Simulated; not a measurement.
Results of r²SCAN (PAW) for CsCl-type CsAu.

Settings: plane-wave cutoff 560 eV, 8×8×8 k mesh, Fermi–Dirac smearing 0.01 eV, scalar-relativistic PAW data made under PBE.

Cell (measured lattice):

```cif
data_AuCs
_chemical_formula_sum 'Au1 Cs1'
_space_group_name_H-M_alt 'P 1'
_space_group_IT_number 1
_cell_length_a 4.25800
_cell_length_b 4.25800
_cell_length_c 4.25800
_cell_angle_alpha 90.000
_cell_angle_beta 90.000
_cell_angle_gamma 90.000
loop_
_space_group_symop_operation_xyz
  'x, y, z'
loop_
_atom_site_label
_atom_site_type_symbol
_atom_site_fract_x
_atom_site_fract_y
_atom_site_fract_z
_atom_site_occupancy
Au1 Au 0.00000 0.00000 0.00000 1
Cs1 Cs 0.50000 0.50000 0.50000 1
```

Problem. What does this level give for the band gap, smallest direct gap on the k points sampled and Γ–Γ gap?

Solution. 
- band gap: 1.30 eV
- smallest direct gap on the k points sampled: 1.85 eV
- Γ–Γ gap: 6.56 eV

Note: cell and atoms aren't relaxed at this level.

Spin–orbit coupling is not included; with these elements it can move the gap by several tenths of an eV or more.

The computed numbers hold no vibrational or temperature effects.

The result took roughly 15 core-seconds.
